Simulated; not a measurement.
C3H8S2, SMILES `CSCCS`, relaxed with RKS PBE-D4/def2-SVP from a rough embedded geometry. The force threshold is 0.03 eV/Å; the program also tests the step.

Total charge 0; spin multiplicity 1.

Start:

```xyz
13

C     1.526   -0.878    0.798
S    -0.194   -1.413    0.583
C    -0.619   -0.404   -0.889
C    -0.727    1.149   -0.563
S    -1.970    1.620    0.566
H     1.989   -1.590    1.556
H     1.606    0.110    1.125
H     2.047   -1.082   -0.132
H    -1.596   -0.729   -1.183
H     0.097   -0.599   -1.640
H     0.319    1.479   -0.220
H    -0.873    1.652   -1.513
H    -1.605    0.685    1.514
```

Q: By how much does the energy fall, and how many steps does the optimiser take? (Best estimate.)

A: the program gave: 35.37 kJ/mol, in 5 steps, 1 of them rejected.

Q: Which bonds change most? (An estimate is asked.)

A: The calculation gave: C4–S5 from 1.745 to 1.833 Å; C1–H7 from 1.043 to 1.109 Å; C3–C4 from 1.590 to 1.529 Å; C3–H10 from 1.056 to 1.113 Å.

Q: Give the relaxed structure. (Best estimate.)

A: The calculation gave: 
```xyz
13

C     1.509   -0.911    0.832
S    -0.213   -1.423    0.541
C    -0.639   -0.371   -0.894
C    -0.672    1.131   -0.609
S    -1.883    1.608    0.681
H     1.899   -1.561    1.639
H     1.584    0.144    1.167
H     2.131   -1.061   -0.074
H    -1.643   -0.725   -1.206
H     0.073   -0.592   -1.719
H     0.339    1.504   -0.341
H    -0.979    1.673   -1.527
H    -1.505    0.583    1.510
```
